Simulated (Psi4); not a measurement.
# C3HF3 (3,3,3-trifluoroprop-1-yne) at MP2/cc-pVDZ

What is the vertical ionisation energy of C3HF3 (3,3,3-trifluoroprop-1-yne) at MP2/cc-pVDZ? 

The calculation is run with Psi4 1.11.

2 further runs of the same task are left out: 2 set aside as unsound or not needed. Runs told in other sessions of the task aren't counted.

**1. The structure to begin with**

C3HF3: 7 atoms, total charge 0, spin state singlet. SMILES: `C#CC(F)(F)F`. The coordinates come from a PBE0-D4/def2-TZVP relaxation.

Bond lengths: C1–C2 1.195 Å, C2–C3 1.461 Å, C3–F4 1.335 Å, C3–F5 1.335 Å, C3–F6 1.335 Å, C1–H7 1.066 Å. Angles: C1–C2–C3 180.0°, C2–C3–F4 111.2°, C2–C3–F5 111.2°, C2–C3–F6 111.2°, F4–C3–F5 107.7°, F4–C3–F6 107.7°, F5–C3–F6 107.7°, C2–C1–H7 180.0°.

**2. A single-point energy at MP2/cc-pVDZ**

job.dat

```
memory 2200 MB

molecule {
  0 1
  C      1.240120    -1.224310     0.056870
  C      0.389860    -0.384860     0.017830
  C     -0.649470     0.641190    -0.029790
  F     -1.829820     0.117340    -0.368360
  F     -0.353670     1.586810    -0.924540
  F     -0.794980     1.236310     1.156350
  H      1.997970    -1.972480     0.091640
  symmetry c1
  no_reorient
  no_com
}

set globals {
  reference rhf
  puream true
  e_convergence 1e-09
  d_convergence 1e-08
  scf_type pk
  num_frozen_docc 6
  mp2_type conv
}

E, wfn = energy('mp2/cc-pVDZ', return_wfn=True)
```

Command:

```
$ psi4 job.dat job.out -n 1
```

job.out:

```text
[...]
  Running in c1 symmetry.
[...]
  Nuclear repulsion =  231.021486174478355
[...]
  Multiplicity = 1
[...]
  Nalpha       = 23
  Nbeta        = 23
[...]
    Number of basis functions: 89
[...]
   @RHF iter   1:  -412.33146410003218   -8.31979e-01   6.05591e-03 ADIIS/DIIS
[...]
   @RHF iter  11:  -412.45419774906577   -4.20641e-12   4.74222e-09 DIIS
[...]
    Orbital Energies [Eh]
    ---------------------
    Doubly Occupied:
       1A    -26.351472     2A    -26.351471     3A    -26.351446
       4A    -11.541944     5A    -11.291480     6A    -11.278458
       7A     -1.748702     8A     -1.648931     9A     -1.648930
      10A     -1.100747    11A     -0.997123    12A     -0.875594
      13A     -0.835742    14A     -0.835742    15A     -0.751069
      16A     -0.717071    17A     -0.717070    18A     -0.668170
      19A     -0.668169    20A     -0.651990    21A     -0.634129
      22A     -0.448015    23A     -0.448014
[...]
  @RHF Final Energy:  -412.45419774906577
   => Energetics <=
    Nuclear Repulsion Energy =            231.0214861744783548
    One-Electron Energy =               -1029.8284063822661665
    Two-Electron Energy =                 386.3527224587220417
    Total Energy =                       -412.4541977490657700
[...]
 Multipole Moments:
 ------------------------------------------------------------------------------------
     Multipole            Electronic (a.u.)      Nuclear  (a.u.)        Total (a.u.)
 ------------------------------------------------------------------------------------
 L = 1.  Multiply by 2.5417464519 to convert [e a0] to [Debye]
 Dipole X            :         36.5042979          -35.7634449            0.7408530
 Dipole Y            :        -36.0386205           35.3072272           -0.7313933
 Dipole Z            :          1.6739734           -1.6399988            0.0339746
 Magnitude           :                                                    1.0416110
[...]
	SCS-MP2 Total Energy (a.u.)        :  -413.35089426122153
	SOS-MP2 Total Energy (a.u.)        :  -413.26645442182411
	SCSN-MP2 Total Energy (a.u.)       :  -412.90004010108419
[...]
	SOS-PI-MP2 Total Energy (a.u.)     :  -413.40183053395049
[...]
	MP2 Total Energy (a.u.)            :  -413.38439782788998
[...]
```

Run time: 5.1 s. Hardware: 1 thread of AMD EPYC 9R45 (Zen 5), shared host; peak memory 0.46 GiB.

**3. The doublet cation**

c3hf3.inp

```
memory 2.2 GB

molecule {
  1 2
  C      1.240120    -1.224310     0.056870
  C      0.389860    -0.384860     0.017830
  C     -0.649470     0.641190    -0.029790
  F     -1.829820     0.117340    -0.368360
  F     -0.353670     1.586810    -0.924540
  F     -0.794980     1.236310     1.156350
  H      1.997970    -1.972480     0.091640
  symmetry c1
}

set globals {
  basis cc-pVDZ
  reference uhf
  puream true
  e_convergence 1e-09
  d_convergence 1e-08
  scf_type pk
  num_frozen_docc 6
  mp2_type conv
  maxiter 100
}

energy("mp2")
```

Command:

```
$ psi4 -n 1 c3hf3.inp c3hf3.out
```

c3hf3.out:

```text
[...]
  Running in c1 symmetry.
[...]
  Nuclear repulsion =  231.021486174478355
[...]
  Multiplicity = 2
[...]
  Nalpha       = 23
  Nbeta        = 22
[...]
    Number of basis functions: 89
[...]
   @UHF iter   1:  -411.91351319571817   -4.14029e-01   6.28585e-03 DIIS/ADIIS
[...]
   @UHF iter  19:  -412.05845064364729   -3.12639e-12   5.96805e-09 DIIS
[...]
   @S^2 Observed:                7.542268385E-01
[...]
    Orbital Energies [Eh]
    ---------------------
    Alpha Occupied:
       1A    -26.564511     2A    -26.561435     3A    -26.557941
       4A    -11.773967     5A    -11.667880     6A    -11.660527
       7A     -1.957324     8A     -1.856853     9A     -1.853214
      10A     -1.481838    11A     -1.270921    12A     -1.110298
      13A     -1.067254    14A     -1.044468    15A     -1.041647
      16A     -0.923679    17A     -0.920193    18A     -0.874529
      19A     -0.871369    20A     -0.870005    21A     -0.853423
      22A     -0.841039    23A     -0.797215
    Alpha Virtual:
      24A     -0.179486    25A     -0.149328    26A     -0.039182
[...]
  @UHF Final Energy:  -412.05845064364729
   => Energetics <=
    Nuclear Repulsion Energy =            231.0214861744783548
    One-Electron Energy =               -1018.3473539458699406
    Two-Electron Energy =                 375.2674171277442952
    Total Energy =                       -412.0584506436472907
  UHF NO Occupations:
  HONO-2 :   21  A 1.9992249
  HONO-1 :   22  A 1.9989561
  HONO-0 :   23  A 1.0000000
  LUNO+0 :   24  A 0.0010439
  LUNO+1 :   25  A 0.0007751
[...]
 Multipole Moments:
 ------------------------------------------------------------------------------------
     Multipole            Electronic (a.u.)      Nuclear  (a.u.)        Total (a.u.)
 ------------------------------------------------------------------------------------
 L = 1.  Multiply by 2.5417464519 to convert [e a0] to [Debye]
 Dipole X            :         -1.0149442            3.8209523            2.8060080
 Dipole Y            :          0.9988861           -3.7721937           -2.7733076
 Dipole Z            :         -0.0389869            0.1752039            0.1362170
 Magnitude           :                                                    3.9475906
[...]
	SCS-MP2 Total Energy (a.u.)        :  -412.90708776355029
	SOS-MP2 Total Energy (a.u.)        :  -412.82777945697330
	SCSN-MP2 Total Energy (a.u.)       :  -412.47719850237394
[...]
	SOS-PI-MP2 Total Energy (a.u.)     :  -412.95600092586096
[...]
	MP2 Total Energy (a.u.)            :  -412.93748290781667
[...]
```

Wall time 6 s (1 thread of AMD EPYC 9R45 (Zen 5), shared host); peak memory 0.46 GiB.

**4. What came out**

Level: MP2/cc-pVDZ, 6 core orbitals frozen.

| quantity | value |
| --- | --- |
| singlet C3HF3: total energy | -413.38440 Eh |
| singlet C3HF3: HOMO energy (Hartree–Fock orbitals) | -12.19 eV |
| singlet C3HF3: LUMO energy (Hartree–Fock orbitals) | 4.18 eV |
| singlet C3HF3: HOMO–LUMO gap (Hartree–Fock orbitals) | 16.37 eV |
| singlet C3HF3: correlation energy (6 core orbitals frozen) | -930.2 mEh |
| doublet cation: total energy | -412.93748 Eh |
| doublet cation: HOMO energy (Hartree–Fock orbitals) (highest over α and β) | -21.16 eV |
| doublet cation: LUMO energy (Hartree–Fock orbitals) (lowest over α and β) | -9.46 eV |
| doublet cation: correlation energy (6 core orbitals frozen) | -879.0 mEh |
| doublet cation: ⟨S²⟩ of the reference determinant | 0.754 |
| vertical ionisation energy (to the doublet cation) | 12.161 eV |

What this shows: The vertical ionisation energy comes to 12.16 eV (1173 kJ/mol). With no_com the log's rotational constants are taken about the origin, not the centre of mass, so they aren't the molecule's.
